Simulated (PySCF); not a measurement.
# C3H7NO2: the cost of one run

The runs use PySCF 2.14.0, with density-fitted response routines of our own; the level of theory stands in each step. All values are computed, except where a source is named. Atoms count from 0, in the outputs and in this text.

## (1) The molecule as given

13 atoms, charge 0, multiplicity 1; geometry from: GFN2-xTB. The atoms were then displaced at random by about 0.01 Å, so the start is not that level's minimum.

Bonds of the start (Å): C0–C1 1.53, C1–C2 1.51, C1–N3 1.48, N3–O4 1.22, N3–O5 1.20, C0–H6 1.07, C0–H7 1.10, C0–H8 1.05, C1–H9 1.08, C2–H10 1.08, C2–H11 1.11, C2–H12 1.09.

## (2) Relaxing the molecule at PBE0-D3(BJ)/def2-SVP

The job: settings as JSON, then the geometry in Å.

```
{"job": {"xc": "PBE0", "basis": "def2-SVP", "d3": "d3bj", "grid": 1, "shake": 0.01, "kind": "geom"}, "charge": 0, "multiplicity": 1}
C     -0.907230    -1.069010     0.025040
C     -0.173490     0.220980    -0.345860
C      1.315660    -0.013030    -0.414870
N     -0.396900     1.240190     0.708910
O     -0.965520     2.259620     0.361820
O     -0.096990     0.968620     1.835150
H     -0.598560    -1.398900     0.998920
H     -1.984020    -0.854430     0.041300
H     -0.728050    -1.811710    -0.695250
H     -0.543350     0.651310    -1.268550
H      1.549370    -0.777200    -1.137430
H      1.701930    -0.345000     0.570600
H      1.832960     0.911690    -0.690100
```

Launch:

```sh
> OMP_NUM_THREADS=1 python probes_run.py task.json out
```

This one command runs all jobs of the session in turn.

**Question.** How long does this first job take on 1 thread of Arm Neoverse V1, shared host, and how much memory does it need?

About 49 s, with a peak of 0.5 GiB.
